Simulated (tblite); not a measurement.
Compound: C₄H₉OS (doublet state).
Atom-mapped SMILES: `[CH3:1][CH2:2][C@@H:3]([S:4])[O:5][CH3:6]` (hydrogens: H7, H8, H9 on C1; H10, H11 on C2; H12 on C3; H13, H14, H15 on C6)

Computed geometry: GFN2-xTB, gas phase. This method treats the open shell by occupation alone, without spin polarisation.

(1) What internal coordinates does the optimisation give?

Answers

(1) 
```csv
bond,length (Å),order
C1–C2,1.523,single
C2–C3,1.527,single
C3–S4,1.833,single
C3–O5,1.383,single
O5–C6,1.408,single
"C1–H7, C1–H8, C1–H9",1.087,single
C2–H10,1.091,single
C2–H11,1.091,single
C3–H12,1.103,single
"C6–H13, C6–H15",1.091,single
C6–H14,1.097,single
```

Bonds in one row agree within 0.01 Å and their mean is given. Orders are formal, as drawn. A selection of angles:
```csv
angle,degrees
C2–C1–H7,110.7
C2–C1–H8,109.9
H7–C1–H8,108.6
C1–C2–C3,111.2
C1–C2–H10,110.0
C1–C2–H11,110.4
C3–C2–H10,107.8
C3–C2–H11,108.7
H10–C2–H11,108.7
C2–C3–S4,109.1
C2–C3–O5,109.5
C2–C3–H12,110.6
S4–C3–O5,112.2
S4–C3–H12,104.3
O5–C3–H12,111.1
C3–O5–C6,114.6
O5–C6–H13,106.5
O5–C6–H14,111.0
H13–C6–H14,109.8
```

Torsions: C1–C2–C3–S4 170° (antiperiplanar); C2–C3–O5–C6 170° (antiperiplanar).

The C–O distances run from 1.383 Å (C3–O5, drawn single) to 1.408 Å (O5–C6, drawn single), a spread of 0.025 Å. Of the pairs four or more bonds apart, S4···H15 is among the closest relative to their van der Waals radii: 2.76 Å, 92 % of the sum of Bondi's values.

Point group: C1 (no symmetry element, even within 0.4 Å). Its GFN2-xTB frequencies are all real (lowest 86 cm⁻¹).

One conformer stands for the species.

Wall times with 15 atoms in the input: GFN2-xTB geometry optimisation, 0.34 s; GFN2-xTB harmonic vibrations run, 0.43 s. They ran on one thread of AMD EPYC 7R43. Each time covers all that its run computed. The hosts were shared with other jobs, which can slow a run.
